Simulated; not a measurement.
**A rate constant, worked out**

An elementary step of CH6NSi, doublet (CH₆NSi ([CH2][NH][SiH3]) → CH₆NSi ([NH][CH2][SiH3]); N–Si broken or loosened, C–Si formed or tightened). The start structure is the complex of the reactants, bound by 1.60 eV, and the electronic barrier above it is 1.689 eV by CCSD(T) at an estimated basis limit (MP2 extrapolated from triple and quadruple zeta, plus CCSD(T) − MP2 in triple zeta). Basis: def2-TZVPP and def2-QZVPP; cores frozen in the correlated methods; orbitals are unrestricted. Extrapolation: Hartree–Fock as exp(−7.88 √X), correlation as X^−2.97. Harmonic wavenumbers at PBE0-D4/def2-TZVP, in cm⁻¹:

Start: 96, 201, 259, 347, 451, 685, 692, 789, 914, 948, 981, 1094, 1282, 1414, 1498, 2199, 2219, 2242, 3178, 3295, 3644.

Saddle: 164i, 97, 124, 234, 290, 372, 767, 924, 930, 1025, 1058, 1125, 1359, 1456, 1635, 2190, 2234, 2256, 3043, 3139, 3468.

(1) Work out the transition-state-theory rate constant at 300 K from these numbers alone (harmonic vibrations; rotation, path degeneracy and anharmonicity left out), and the Wigner tunnelling factor. Use 1 cm⁻¹ = 1.2398 × 10⁻⁴ eV and k_B = 8.617 × 10⁻⁵ eV/K.

No T1 diagnostic of these runs exceeds 0.034. ⟨S²⟩ of the unrestricted Hartree–Fock references: 0.76 to 0.93 (a pure state has 0.75). The unrestricted reference is spin-contaminated, which hurts MP2 most.

## Answers

(1) Zero-point energies, half the sums: start 28428/2 cm⁻¹ = 1.7623 eV; saddle, real modes only, 27726/2 cm⁻¹ = 1.7188 eV.
Barrier with zero-point energy: 1.689 + 1.7188 − 1.7623 = 1.6455 eV.
k_BT = 0.02585 eV, so the barrier is 63.65 k_BT.
Vibrational partition functions from the zero-point level, ln q = −Σ ln(1 − exp(−hν/k_BT)): start 2.290, saddle 2.725.
k = (k_BT/h) exp(ln q‡ − ln q) exp(−E0/k_BT), with log₁₀(k_BT/h in s⁻¹) = 12.80: log₁₀ k = 12.80 + (0.435 − 63.65)/2.3026 = -14.65, so k ≈ 2 × 10^(-15) s⁻¹.
Wigner factor: 1 + (hν‡/k_BT)²/24 = 1 + (0.79)²/24 = 1.03. A change of 1 kcal/mol (0.043 eV) in the barrier would change k by a factor of 5.4 at this temperature.

Radical steps of this kind take place in plasma deposition and etching.

Labels in which every atom is bracketed show which atoms are joined, not bond orders.

For scale, one of the runs: CCSD(T)/def2-TZVPP, 188 basis functions, launched by `dft run in.yaml --threads 4 --pin off --events-out ev --progress --plain --max-ram 9574MiB`. Hardware: 4 CPU threads of an AMD EPYC, shared host. Wall time 2.8 min; peak host memory 4.9 GiB.
